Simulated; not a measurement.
Input (CCSD(T)/def2-TZVPPD):
A basis named .json is the Basis Set Exchange file of that set.

Input:
```yaml
crystal:
  periodic: [false, false, false]
  atoms:
    - {symbol: Na, position_ang: [-0.00000000, -0.00000000, -1.43481058]}
    - {symbol: Cl, position_ang: [0.00000000, 0.00000000, 0.92840684]}
basis:
  gaussian:
    orbitals: def2-TZVPPD.json
magnetization: {spin_polarized: false}
correlation: {method: ccsd_t, electrons: outside_noble_gas}
```

Output:

```
Functional definition: HF
integrals: 0.07 GiB planned
608 factors; integrals over basis functions are off by at most 1.2e-3 eV
mean field: 0.17 GiB planned
mean field evaluation 1: about -16909.3586 eV, gradient 1.7e1 eV
mean field evaluation 2: about -16909.3586 eV, gradient 1.7e1 eV
mean field evaluation 4: about -16910.2665 eV, gradient 6.7e-1 eV
mean field evaluation 8: about -16910.2687 eV, gradient 4.4e-4 eV
mean field evaluation 16: about -16910.2687 eV, gradient 2.3e-6 eV
mean field -16910.26869359 eV, -621.4409122978 hartree, gradient 2.3e-6 eV, S^2 0.000000; 0 other end points of the search recorded, 0 dependent functions left out
10 core orbitals not correlated
reference -16910.26869359 eV, -621.4409122978 hartree; 4, 4 occupied and 72, 72 virtual orbitals, 608 factors
second order -5.52194124 eV of doubles, -0.00000000 eV of singles
coupled cluster: 0.17 GiB planned
cycle   1  -5.84786405 eV  change   -3.3e-1 eV  update   3.7e-2
cycle   2  -5.95051250 eV  change   -1.0e-1 eV  update   1.0e-2
cycle   3  -5.96427666 eV  change   -1.4e-2 eV  update   4.6e-3
cycle   4  -5.96334757 eV  change    9.3e-4 eV  update   1.4e-3
cycle   5  -5.96285540 eV  change    4.9e-4 eV  update   6.9e-4
cycle   6  -5.96284612 eV  change    9.3e-6 eV  update   2.5e-4
cycle   7  -5.96284622 eV  change   -1.1e-7 eV  update   8.2e-5
cycle   8  -5.96284844 eV  change   -2.2e-6 eV  update   2.9e-5
cycle   9  -5.96285344 eV  change   -5.0e-6 eV  update   9.8e-6
perturbative correction -0.23702695 eV, -0.0087105799 hartree
Total energy: -16916.46857399 eV, -621.6687536998 hartree
```
